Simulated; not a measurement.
Two structures of C₂H₆O₂, singlet, reached by relaxing down either side of one saddle point (PBE0-D4/def2-TZVP). Energies are electronic, without zero-point energy. Basis: def2-TZVPP and def2-QZVPP; cores frozen in the correlated methods. Extrapolation: Hartree–Fock as exp(−7.88 √X), correlation as X^−2.97. First:

H1  (0.067, -1.091, -0.196)
C2  (1.015, -0.574, -0.341)
C3  (0.900, 0.883, -0.059)
H4  (1.837, 1.467, -0.166)
O5  (-0.113, 1.451, 0.266)
H6  (-1.655, 0.314, 0.367)
O7  (-2.220, -0.473, 0.327)
H8  (1.788, -1.001, 0.306)
H9  (1.369, -0.707, -1.369)
H10  (-2.987, -0.269, 0.864)
(Å)

Second:

```tsv
atom	x (Å)	y (Å)	z (Å)
H1	-2.0553	-1.2137	1.1399
C2	1.4661	-0.3000	-0.5356
C3	1.1302	0.8967	-0.0627
H4	1.8622	1.6922	0.0407
O5	-0.0861	1.3006	0.3409
H6	-0.7221	0.5662	0.2629
O7	-1.9668	-0.7874	0.2838
H8	2.4900	-0.4920	-0.8240
H9	0.7402	-1.0972	-0.6503
H10	-2.8585	-0.5655	0.0045
```

**Question.** Which bonds change from the first to the second?

**Answer.** C₂H₄O (CC=O) + H₂O → C₂H₄O (C=CO) + H₂O; bonds formed: H1–O7, O5–H6; bonds broken: H1–C2, H6–O7.

**Question.** Give the saddle point's structure and its height above each. (To be estimated.)

**Answer.** The calculation gives: 1.898 eV above the first and 1.513 eV above the second (CCSD(T) at an estimated basis limit (MP2 extrapolated from triple and quadruple zeta, plus CCSD(T) − MP2 in triple zeta)).
```
atom    x (Å)    y (Å)    z (Å)
  H1  -0.4405  -0.8142   0.1921
  C2   0.9098  -0.5319  -0.2753
  C3   0.7619   0.8309   0.0079
  H4   1.5547   1.3676   0.5471
  O5  -0.3094   1.4740  -0.1978
  H6  -1.1932   0.5477  -0.1445
  O7  -1.6060  -0.5033   0.0987
  H8   1.8260  -1.0127   0.0437
  H9   0.5264  -0.8794  -1.2345
 H10  -2.0297  -0.4787   0.9626
```

No T1 diagnostic of these runs exceeds 0.017.

For scale, one of the runs: CCSD(T)/def2-TZVPP, 208 basis functions (an equivalent command: `dft run in.yaml --threads 4`). Hardware: 4 CPU threads, shared host. Wall time 42 s; peak host memory 3.1 GiB.
